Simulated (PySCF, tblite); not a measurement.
# C5H8: protonation, NMR shifts, part 2 of 3

tblite 0.8.0 and PySCF 2.14.0. Atoms count from 0.

### Step 10. Harmonic vibrations (C5H9+, C[C+]=CCC): PBE0-D3(BJ)/def2-SVP

The job: settings as JSON, then the geometry in Å.

```
{"job": {"xc": "PBE0", "basis": "def2-SVP", "d3": "d3bj", "grid": 2, "kind": "hessian"}, "charge": 1, "multiplicity": 1}
C      2.656540     0.278555     0.173484
C      1.337664    -0.136095     0.434767
C      0.136477    -0.510890     0.639558
C     -1.046462    -0.603795    -0.315023
C     -2.204493     0.264347     0.148900
H      2.935583     1.215837     0.682535
H      2.602959     0.520488    -0.918642
H      3.404071    -0.525055     0.275798
H     -1.323935    -1.670771    -0.327193
H     -0.713791    -0.336854    -1.327475
H     -2.556466    -0.021918     1.150726
H     -1.936758     1.330330     0.162164
H     -3.042402     0.137476    -0.552173
H     -0.033295    -0.793208     1.700467
```

The log of the run:

```text
coarse grid: 11016 points
cycle   1  E = -195.1461584100  dE =  6.354e-01  |g| = 3.610e-01  |ddm| = 3.707e+00
cycle   2  E = -195.0807366256  dE =  6.542e-02  |g| = 6.245e-01  |ddm| = 1.083e+00
cycle   3  E = -195.1837200995  dE = -1.030e-01  |g| = 8.479e-02  |ddm| = 5.765e-01
cycle   4  E = -195.1852687879  dE = -1.549e-03  |g| = 3.967e-02  |ddm| = 1.134e-01
cycle   5  E = -195.1856726930  dE = -4.039e-04  |g| = 5.352e-03  |ddm| = 3.832e-02
cycle   6  E = -195.1856804358  dE = -7.743e-06  |g| = 1.864e-03  |ddm| = 7.261e-03
final grid: 104392 points
cycle   7  E = -195.2160158425  dE = -1.923e-05  |g| = 6.587e-03  |ddm| = 2.313e-02
cycle   8  E = -195.2160136534  dE =  2.189e-06  |g| = 7.302e-03  |ddm| = 1.236e-02
cycle   9  E = -195.2160273474  dE = -1.369e-05  |g| = 5.705e-04  |ddm| = 6.672e-03
cycle  10  E = -195.2160274331  dE = -8.566e-08  |g| = 1.951e-04  |ddm| = 7.056e-04
cycle  11  E = -195.2160274416  dE = -8.577e-09  |g| = 8.614e-05  |ddm| = 2.282e-04
cycle  12  E = -195.2160274436  dE = -1.914e-09  |g| = 1.028e-05  |ddm| = 8.624e-05
cycle  13  E = -195.2160274436  dE = -3.547e-11  |g| = 3.394e-06  |ddm| = 1.942e-05
converged SCF energy = -195.2160274436

mode    cm-1
  1      70.1
  2      97.7
  3     130.8
  4     253.9
  5     304.5
  6     343.6
  7     450.5
  8     701.2
  9     727.1
 10     781.8
 11     900.2
 12     991.3
 13    1002.3
 14    1015.0
 15    1081.0
 16    1088.1
 17    1166.9
 18    1263.3
 19    1287.1
 20    1313.7
 21    1322.7
 22    1398.0
 23    1426.9
 24    1448.9
 25    1457.1
 26    1471.3
 27    1982.3
 28    2953.9
 29    3058.1
 30    3072.3
 31    3088.3
 32    3089.4
 33    3161.7
 34    3170.4
 35    3176.6
 36    3182.8
ZPE 319.588  H(298)-E 340.922  G(298)-E 240.406 kJ/mol  S 337.13 J/(mol K)
```

It took 4.3 min on 1 thread of Arm Neoverse V1, shared host; peak memory 1.8 GiB.

Zero-point energy 319.59 kJ/mol (xTB gave 310.95).

### Step 11. Single point (C5H9+, C[C+]=CCC): wB97X-D3(BJ)/def2-TZVP

Geometry: PBE0-D3(BJ)/def2-SVP.

Settings changed since step 10:

```diff
@@ -1,2 +1,2 @@
-{"job": {"xc": "PBE0", "basis": "def2-SVP", "d3": "d3bj", "grid": 2, "kind": "hessian"}, "charge": 1, "multiplicity": 1}
+{"job": {"kind": "sp", "xc": "wB97X", "basis": "def2-TZVP", "d3": "d3bj", "grid": 2}, "charge": 1, "multiplicity": 1}
 C      2.656540     0.278555     0.173484
```

The log of the run:

```text
coarse grid: 11016 points
cycle   1  E = -195.7380581231  dE =  9.196e-01  |g| = 3.718e-01  |ddm| = 2.574e+00
cycle   2  E = -195.7649024821  dE = -2.684e-02  |g| = 3.005e-01  |ddm| = 9.673e-01
cycle   3  E = -195.7854037696  dE = -2.050e-02  |g| = 6.530e-02  |ddm| = 2.755e-01
cycle   4  E = -195.7864895246  dE = -1.086e-03  |g| = 2.897e-02  |ddm| = 1.047e-01
cycle   5  E = -195.7867215365  dE = -2.320e-04  |g| = 4.442e-03  |ddm| = 5.168e-02
cycle   6  E = -195.7867390987  dE = -1.756e-05  |g| = 2.295e-03  |ddm| = 1.223e-02
cycle   7  E = -195.7867426526  dE = -3.554e-06  |g| = 7.544e-04  |ddm| = 4.287e-03
final grid: 104392 points
cycle   8  E = -195.7705529268  dE = -4.134e-05  |g| = 2.311e-03  |ddm| = 6.477e-02
cycle   9  E = -195.7705540493  dE = -1.123e-06  |g| = 1.278e-03  |ddm| = 5.414e-03
cycle  10  E = -195.7705544295  dE = -3.802e-07  |g| = 2.742e-04  |ddm| = 1.329e-03
cycle  11  E = -195.7705544699  dE = -4.041e-08  |g| = 1.004e-04  |ddm| = 6.110e-04
cycle  12  E = -195.7705544758  dE = -5.934e-09  |g| = 4.799e-05  |ddm| = 1.816e-04
converged SCF energy = -195.7705544758
```

Wall time 11 s (1 thread of Arm Neoverse V1, shared host); peak memory 0.79 GiB.

### Step 12. Single point (C5H8): wB97X-D3(BJ)/def2-TZVP in water

Geometry: PBE0-D3(BJ)/def2-SVP.

The job: settings as JSON, then the geometry in Å.

```
{"job": {"kind": "sp", "xc": "wB97X", "basis": "def2-TZVP", "d3": "d3bj", "grid": 2, "solvent": "water"}, "charge": 0, "multiplicity": 1}
C      2.707312     0.411260     0.373165
C      1.336973    -0.013530     0.132498
C      0.196815    -0.373337    -0.070240
C     -1.185671    -0.780306    -0.301750
C     -2.208195     0.276919     0.110887
H      2.773939     1.060994     1.260106
H      3.108359     0.975017    -0.483932
H      3.369071    -0.452707     0.543056
H     -1.379150    -1.719721     0.244811
H     -1.313720    -1.026557    -1.370172
H     -2.120398     0.512330     1.181775
H     -2.056121     1.210752    -0.450192
H     -3.232515    -0.076393    -0.080754
```

The log of the run:

```text
final grid: 99016 points
cycle   1  E = -195.4689474710  dE = -4.912e-04  |g| = 1.141e-02  |ddm| = 1.516e-01
cycle   2  E = -195.4689990768  dE = -5.161e-05  |g| = 5.798e-03  |ddm| = 3.847e-02
cycle   3  E = -195.4690092625  dE = -1.019e-05  |g| = 1.471e-03  |ddm| = 1.070e-02
cycle   4  E = -195.4690108826  dE = -1.620e-06  |g| = 7.515e-04  |ddm| = 8.979e-03
cycle   5  E = -195.4690110258  dE = -1.432e-07  |g| = 1.907e-04  |ddm| = 1.472e-03
cycle   6  E = -195.4690110360  dE = -1.014e-08  |g| = 5.335e-05  |ddm| = 5.715e-04
cycle   7  E = -195.4690110368  dE = -8.737e-10  |g| = 1.161e-05  |ddm| = 2.113e-04
converged SCF energy = -195.4690110368
```

Wall time 10 s (1 thread of Arm Neoverse V1, shared host); peak memory 0.79 GiB.

### Step 13. Single point (C₅H₉+, C[C+]=CCC): wB97X-D3(BJ)/def2-TZVP in water

Geometry: PBE0-D3(BJ)/def2-SVP.

The job: settings as JSON, then the geometry in Å.

```
{"job": {"kind": "sp", "xc": "wB97X", "basis": "def2-TZVP", "d3": "d3bj", "grid": 2, "solvent": "water"}, "charge": 1, "multiplicity": 1}
C      2.656540     0.278555     0.173484
C      1.337664    -0.136095     0.434767
C      0.136477    -0.510890     0.639558
C     -1.046462    -0.603795    -0.315023
C     -2.204493     0.264347     0.148900
H      2.935583     1.215837     0.682535
H      2.602959     0.520488    -0.918642
H      3.404071    -0.525055     0.275798
H     -1.323935    -1.670771    -0.327193
H     -0.713791    -0.336854    -1.327475
H     -2.556466    -0.021918     1.150726
H     -1.936758     1.330330     0.162164
H     -3.042402     0.137476    -0.552173
H     -0.033295    -0.793208     1.700467
```

The log of the run:

```text
final grid: 104392 points
cycle   1  E = -195.8623712539  dE = -1.149e-03  |g| = 1.677e-02  |ddm| = 4.638e-01
cycle   2  E = -195.8624864427  dE = -1.152e-04  |g| = 9.773e-03  |ddm| = 1.004e-01
cycle   3  E = -195.8625158003  dE = -2.936e-05  |g| = 4.278e-03  |ddm| = 1.968e-02
cycle   4  E = -195.8625234980  dE = -7.698e-06  |g| = 1.205e-03  |ddm| = 1.755e-02
cycle   5  E = -195.8625241929  dE = -6.949e-07  |g| = 2.964e-04  |ddm| = 3.143e-03
cycle   6  E = -195.8625242442  dE = -5.137e-08  |g| = 9.874e-05  |ddm| = 8.526e-04
cycle   7  E = -195.8625242520  dE = -7.808e-09  |g| = 3.589e-05  |ddm| = 4.394e-04
converged SCF energy = -195.8625242520
```

Run time: 11 s. Hardware: 1 thread of Arm Neoverse V1, shared host; peak memory 0.83 GiB.

### Step 14. Single point (C5H8): wB97X-D3(BJ)/def2-TZVP in 1,4-dioxane

Geometry: PBE0-D3(BJ)/def2-SVP.

The job: settings as JSON, then the geometry in Å.

```
{"job": {"kind": "sp", "xc": "wB97X", "basis": "def2-TZVP", "d3": "d3bj", "grid": 2, "solvent": "1,4-dioxane"}, "charge": 0, "multiplicity": 1}
C      2.707312     0.411260     0.373165
C      1.336973    -0.013530     0.132498
C      0.196815    -0.373337    -0.070240
C     -1.185671    -0.780306    -0.301750
C     -2.208195     0.276919     0.110887
H      2.773939     1.060994     1.260106
H      3.108359     0.975017    -0.483932
H      3.369071    -0.452707     0.543056
H     -1.379150    -1.719721     0.244811
H     -1.313720    -1.026557    -1.370172
H     -2.120398     0.512330     1.181775
H     -2.056121     1.210752    -0.450192
H     -3.232515    -0.076393    -0.080754
```

The log of the run:

```text
final grid: 99016 points
cycle   1  E = -195.4662058301  dE = -9.396e-05  |g| = 5.363e-03  |ddm| = 6.776e-02
cycle   2  E = -195.4662146860  dE = -8.856e-06  |g| = 2.987e-03  |ddm| = 1.455e-02
cycle   3  E = -195.4662170687  dE = -2.383e-06  |g| = 5.264e-04  |ddm| = 4.536e-03
cycle   4  E = -195.4662172428  dE = -1.741e-07  |g| = 3.770e-04  |ddm| = 3.309e-03
cycle   5  E = -195.4662172784  dE = -3.560e-08  |g| = 8.808e-05  |ddm| = 7.208e-04
cycle   6  E = -195.4662172806  dE = -2.174e-09  |g| = 2.225e-05  |ddm| = 2.644e-04
converged SCF energy = -195.4662172806
```

It took 9.1 s on 1 thread of Arm Neoverse V1, shared host; peak memory 0.79 GiB.

### Step 15. Single point (C5H9+, C[C+]=CCC): wB97X-D3(BJ)/def2-TZVP in 1,4-dioxane

Geometry: PBE0-D3(BJ)/def2-SVP.

The job: settings as JSON, then the geometry in Å.

```
{"job": {"kind": "sp", "xc": "wB97X", "basis": "def2-TZVP", "d3": "d3bj", "grid": 2, "solvent": "1,4-dioxane"}, "charge": 1, "multiplicity": 1}
C      2.656540     0.278555     0.173484
C      1.337664    -0.136095     0.434767
C      0.136477    -0.510890     0.639558
C     -1.046462    -0.603795    -0.315023
C     -2.204493     0.264347     0.148900
H      2.935583     1.215837     0.682535
H      2.602959     0.520488    -0.918642
H      3.404071    -0.525055     0.275798
H     -1.323935    -1.670771    -0.327193
H     -0.713791    -0.336854    -1.327475
H     -2.556466    -0.021918     1.150726
H     -1.936758     1.330330     0.162164
H     -3.042402     0.137476    -0.552173
H     -0.033295    -0.793208     1.700467
```

The log of the run:

```text
final grid: 104392 points
cycle   1  E = -195.8209618052  dE = -2.642e-04  |g| = 8.131e-03  |ddm| = 2.463e-01
cycle   2  E = -195.8209818697  dE = -2.006e-05  |g| = 5.274e-03  |ddm| = 4.340e-02
cycle   3  E = -195.8209893019  dE = -7.432e-06  |g| = 1.798e-03  |ddm| = 7.974e-03
cycle   4  E = -195.8209904355  dE = -1.134e-06  |g| = 5.675e-04  |ddm| = 6.280e-03
cycle   5  E = -195.8209905873  dE = -1.518e-07  |g| = 1.327e-04  |ddm| = 1.467e-03
cycle   6  E = -195.8209905975  dE = -1.018e-08  |g| = 4.483e-05  |ddm| = 3.501e-04
cycle   7  E = -195.8209905993  dE = -1.762e-09  |g| = 1.764e-05  |ddm| = 2.097e-04
converged SCF energy = -195.8209905993
```

Run time: 12 s. Hardware: 1 thread of Arm Neoverse V1, shared host; peak memory 0.83 GiB.

### Step 16. Relaxing the molecule with GFN2-xTB

This step treats C5H9+, `C/C=[C+]/CC`.

The job: settings as JSON, then the geometry in Å.

```
{"job": {"kind": "relax", "xc": "GFN2-xTB", "basis": "xTB"}, "charge": 1, "multiplicity": 1}
C      2.723600     0.405100     0.367900
C      1.326200    -0.004900     0.109500
C      0.214300    -0.380900    -0.067000
C     -1.188200    -0.765700    -0.322400
C     -2.211400     0.273100     0.122200
H      2.762900     1.059300     1.251300
H      3.108800     0.980800    -0.494900
H      3.380500    -0.443700     0.548100
H     -1.370100    -1.726600     0.243600
H     -1.323100    -1.029200    -1.364900
H     -2.127300     0.508400     1.174900
H     -2.064600     1.204000    -0.450300
H     -3.243700    -0.074000    -0.064200
H      1.560200    -0.604200    -0.731000
```

The log of the run:

```text
step      E/eV     max force
  0    -400.74373    8.061
  1    -400.27892   10.769
  2    -401.13631    2.438
  3    -401.20848    1.264
  4    -401.25708    1.210
  5    -401.37301    1.114
  6    -401.38990    0.511
  7    -401.40683    0.480
  8    -401.45412    1.191
  9    -401.49107    0.924
 10    -401.52204    0.452
 11    -401.53947    0.457
 12    -401.56675    0.596
 13    -401.58318    0.394
 14    -401.59647    0.305
 15    -401.60796    0.301
 16    -401.62184    0.519
 17    -401.63658    0.577
 18    -401.65025    0.464
 19    -401.66087    0.306
 20    -401.66987    0.223
 21    -401.67747    0.321
 22    -401.68337    0.306
 23    -401.68777    0.162
 24    -401.69181    0.151
 25    -401.69720    0.362
 26    -401.70537    0.578
 27    -401.71654    0.552
 28    -401.72799    0.346
 29    -401.73645    0.211
 30    -401.74412    0.406
 31    -401.75118    0.422
 32    -401.75820    0.309
 33    -401.76091    0.112
 34    -401.76263    0.132
 35    -401.76453    0.186
 36    -401.76736    0.153
 37    -401.76918    0.098
 38    -401.77075    0.135
 39    -401.77252    0.154
 40    -401.77475    0.121
 41    -401.77692    0.112
 42    -401.77857    0.100
 43    -401.77986    0.119
 44    -401.78127    0.102
 45    -401.78271    0.086
 46    -401.78378    0.071
 47    -401.78448    0.090
 48    -401.78513    0.069
 49    -401.78574    0.064
 50    -401.78620    0.053
 51    -401.78653    0.050
 52    -401.78688    0.051
 53    -401.78735    0.075
 54    -401.78787    0.066
 55    -401.78832    0.052
 56    -401.78874    0.053
 57    -401.78929    0.068
 58    -401.79016    0.105
 59    -401.79132    0.108
 60    -401.79251    0.094
 61    -401.79370    0.098
 62    -401.79529    0.133
 63    -401.79812    0.205
 64    -401.80184    0.312
 65    -401.80562    0.315
 66    -401.80933    0.197
 67    -401.81188    0.240
 68    -401.81402    0.149
 69    -401.81568    0.130
 70    -401.81766    0.192
 71    -401.81864    0.182
 72    -401.82029    0.092
 73    -401.82066    0.046
 74    -401.82108    0.044
 75    -401.82220    0.079
 76    -401.82267    0.068
 77    -401.82375    0.050
 78    -401.82410    0.114
 79    -401.82433    0.123
 80    -401.82494    0.056
 81    -401.82516    0.058
 82    -401.82565    0.043
 83    -401.82591    0.029
 84    -401.82609    0.028
 85    -401.82616    0.023
 86    -401.82623    0.019
 87    -401.82629    0.022
 88    -401.82634    0.017
 89    -401.82636    0.015
 90    -401.82637    0.010
 91    -401.82639    0.007
```

Along the way: (not every step is listed) (the energy doesn't fall at every step)

```csv
step,energy from step 0 (eV),largest force (eV/Å)
0,0.0000,8.0607
1,0.4648,10.7690
2,-0.3926,2.4382
3,-0.4647,1.2640
4,-0.5133,1.2097
5,-0.6293,1.1144
6,-0.6462,0.5112
7,-0.6631,0.4800
8,-0.7104,1.1906
15,-0.8642,0.3011
22,-0.9396,0.3059
29,-0.9927,0.2114
36,-1.0236,0.1526
43,-1.0361,0.1187
50,-1.0425,0.0527
57,-1.0456,0.0682
64,-1.0581,0.3120
71,-1.0749,0.1819
78,-1.0804,0.1138
85,-1.0824,0.0227
86,-1.0825,0.0188
87,-1.0826,0.0222
88,-1.0826,0.0165
89,-1.0826,0.0151
90,-1.0826,0.0099
91,-1.0827,0.0066
```

Distances of close pairs at the start and the end, largest changes first:

```csv
bond,before (Å),after (Å),change (Å)
C2–C3,1.477,1.393,-0.084
C1–C2,1.187,1.268,+0.081
C1–H13,1.058,1.095,+0.037
C3–H8,1.130,1.108,-0.022
C4–H12,1.105,1.086,-0.019
C3–H9,1.084,1.102,+0.018
C0–H6,1.106,1.089,-0.018
C4–H11,1.103,1.087,-0.016
```

The next job starts from the end point, and lists it.

### Step 17. Harmonic vibrations with GFN2-xTB

The job: settings as JSON, then the geometry in Å.

```
{"job": {"kind": "ir", "xc": "GFN2-xTB", "basis": "xTB"}, "charge": 1, "multiplicity": 1}
C      2.572959     0.201384     0.500276
C      1.421132    -0.035170    -0.422204
C      0.220928    -0.405255    -0.247793
C     -1.114108    -0.761887    -0.075082
C     -2.136049     0.373262    -0.052456
H      2.292843     0.008662     1.530981
H      2.903911     1.233549     0.396785
H      3.400608    -0.445489     0.214821
H     -1.122435    -1.306274     0.890059
H     -1.391442    -1.551114    -0.791726
H     -1.875543     1.122680     0.689911
H     -2.190617     0.856824    -1.024248
H     -3.117916    -0.024454     0.185206
H      1.683833     0.134756    -1.471731
```

The log of the run:

```text
mode    cm-1     km/mol
  1      71.8      9.23
  2     115.9      3.22
  3     122.4      2.51
  4     175.2      2.69
  5     205.5     10.49
  6     399.0     26.88
  7     501.8     18.15
  8     613.5     68.79
  9     685.0     37.40
 10     800.7     17.60
 11     900.9     11.08
 12     956.5     14.53
 13     996.5     20.09
 14    1000.0      9.74
 15    1065.7      1.02
 16    1083.1     26.56
 17    1107.0      5.46
 18    1130.1      8.23
 19    1232.6    206.66
 20    1280.5     23.47
 21    1360.9     11.00
 22    1408.8     20.47
 23    1418.5     18.95
 24    1432.9     24.03
 25    1464.4     11.35
 26    1467.3     15.49
 27    1973.0    355.92
 28    2789.2     43.19
 29    2872.7     46.10
 30    2884.6     88.18
 31    3026.3      2.19
 32    3036.8      8.90
 33    3063.1      1.41
 34    3067.5      2.11
 35    3076.6      0.40
 36    3077.1      0.06
ZPE 310.213  H(298)-E 332.112  G(298)-E 230.165 kJ/mol  S 341.93 J/(mol K)
```

The strongest bands and the atoms that carry them (share of the mass-weighted mode):

```csv
cm⁻¹,km/mol,atoms
399,26.9,"C2 32 %, H8 18 %, H9 15 %, C1 12 %"
614,68.8,"H13 25 %, C2 19 %, C3 15 %, C1 12 %"
685,37.4,"H13 45 %, C1 11 %, C3 11 %"
1233,206.7,"H9 49 %, H8 39 %, C3 10 %"
1973,355.9,"C2 61 %, C1 34 %"
2789,43.2,H8 85 %
2873,46.1,H9 84 %
2885,88.2,H13 90 %
```

### Step 18. Geometry optimisation at PBE0-D3(BJ)/def2-SVP

This step treats C5H9+, `C/C=[C+]/CC`.

Settings changed since step 17:

```diff
@@ -1,2 +1,2 @@
-{"job": {"kind": "ir", "xc": "GFN2-xTB", "basis": "xTB"}, "charge": 1, "multiplicity": 1}
+{"job": {"xc": "PBE0", "basis": "def2-SVP", "d3": "d3bj", "grid": 1, "kind": "geom"}, "charge": 1, "multiplicity": 1}
 C      2.572959     0.201384     0.500276
```

The log of the run:

```text
step   0  E = -195.21469051  max force = 0.017848
step   1  E = -195.21764998  max force = 0.004070
step   2  E = -195.21777505  max force = 0.000766
step   3  E = -195.21786057  max force = 0.001537
step   4  E = -195.21790892  max force = 0.002078
step   5  E = -195.21793980  max force = 0.000880
step   6  E = -195.21796639  max force = 0.000526
step   7  E = -195.21797412  max force = 0.000522
step   8  E = -195.21797822  max force = 0.000105
optimisation converged
```

Wall time 40 s (1 thread of Arm Neoverse V1, shared host); peak memory 0.66 GiB.

Along the way:

```csv
step,energy from step 0 (eV),largest force component (eV/Å)
0,0.0000,0.9178
1,-0.0805,0.2093
2,-0.0839,0.0394
3,-0.0863,0.0790
4,-0.0876,0.1069
5,-0.0884,0.0453
6,-0.0891,0.0270
7,-0.0894,0.0268
8,-0.0895,0.0054
```

Close pairs (by a distance rule), those that changed most:

```csv
bond,before (Å),after (Å),change (Å)
C3–H8,1.108,1.134,+0.026
C1–H13,1.095,1.114,+0.019
C4–H12,1.086,1.098,+0.012
C4–H11,1.087,1.099,+0.012
C1–C2,1.268,1.280,+0.012
C0–H7,1.089,1.100,+0.011
C4–H10,1.087,1.098,+0.011
C0–H6,1.089,1.100,+0.011
```

The end geometry stands in the next job.

```csv
at the end point,value
point group (found at 0.08 Å tolerance),C1
"rotational constants (GHz, main isotopes)","17.671, 2.067, 2.041"
```

### Step 19. Harmonic vibrations (C5H9+, CC=[C+]CC): PBE0-D3(BJ)/def2-SVP

The job: settings as JSON, then the geometry in Å.

```
{"job": {"xc": "PBE0", "basis": "def2-SVP", "d3": "d3bj", "grid": 2, "kind": "hessian"}, "charge": 1, "multiplicity": 1}
C      2.605900     0.100644     0.563054
C      1.456681     0.036851    -0.398370
C      0.229585    -0.308211    -0.284817
C     -1.112505    -0.685342    -0.122475
C     -2.207924     0.374973    -0.133649
H      2.307608    -0.206400     1.571723
H      2.989913     1.130977     0.585003
H      3.408751    -0.555286     0.195648
H     -0.951419    -1.094540     0.922637
H     -1.339270    -1.606971    -0.692282
H     -1.944745     1.236428     0.493846
H     -2.380669     0.721434    -1.161836
H     -3.141230    -0.065589     0.239765
H      1.633865     0.332932    -1.457372
```

The log of the run:

```text
coarse grid: 11016 points
cycle   1  E = -195.1522127367  dE =  6.438e-01  |g| = 3.494e-01  |ddm| = 3.712e+00
cycle   2  E = -195.1102289871  dE =  4.198e-02  |g| = 5.436e-01  |ddm| = 1.063e+00
cycle   3  E = -195.1860856859  dE = -7.586e-02  |g| = 7.970e-02  |ddm| = 5.116e-01
cycle   4  E = -195.1874838470  dE = -1.398e-03  |g| = 3.673e-02  |ddm| = 1.077e-01
cycle   5  E = -195.1878316325  dE = -3.478e-04  |g| = 5.307e-03  |ddm| = 3.579e-02
cycle   6  E = -195.1878385592  dE = -6.927e-06  |g| = 2.265e-03  |ddm| = 8.564e-03
final grid: 104392 points
cycle   7  E = -195.2179790432  dE = -1.824e-05  |g| = 6.670e-03  |ddm| = 2.131e-02
cycle   8  E = -195.2179761591  dE =  2.884e-06  |g| = 7.528e-03  |ddm| = 1.277e-02
cycle   9  E = -195.2179907383  dE = -1.458e-05  |g| = 7.706e-04  |ddm| = 7.003e-03
cycle  10  E = -195.2179908945  dE = -1.562e-07  |g| = 1.997e-04  |ddm| = 8.815e-04
cycle  11  E = -195.2179909033  dE = -8.765e-09  |g| = 8.163e-05  |ddm| = 2.270e-04
cycle  12  E = -195.2179909051  dE = -1.838e-09  |g| = 1.265e-05  |ddm| = 9.175e-05
cycle  13  E = -195.2179909052  dE = -4.525e-11  |g| = 2.021e-06  |ddm| = 1.737e-05
converged SCF energy = -195.2179909052

mode    cm-1
  1      99.2
  2     115.8
  3     137.4
  4     198.0
  5     224.6
  6     384.0
  7     536.9
  8     673.4
  9     697.7
 10     776.4
 11     899.5
 12     942.7
 13    1017.6
 14    1027.5
 15    1087.5
 16    1102.7
 17    1146.9
 18    1190.5
 19    1273.0
 20    1353.0
 21    1373.6
 22    1398.5
 23    1438.9
 24    1448.7
 25    1461.5
 26    1469.6
 27    1989.2
 28    2844.4
 29    3034.5
 30    3072.1
 31    3080.8
 32    3089.1
 33    3182.2
 34    3197.3
 35    3206.1
 36    3220.2
ZPE 319.350  H(298)-E 340.707  G(298)-E 239.907 kJ/mol  S 338.08 J/(mol K)
```

Wall time 4.2 min (1 thread of Arm Neoverse V1, shared host); peak memory 1.8 GiB.

Zero-point energy 319.35 kJ/mol (xTB gave 310.21).

(Part 2 of 3 ends here.)
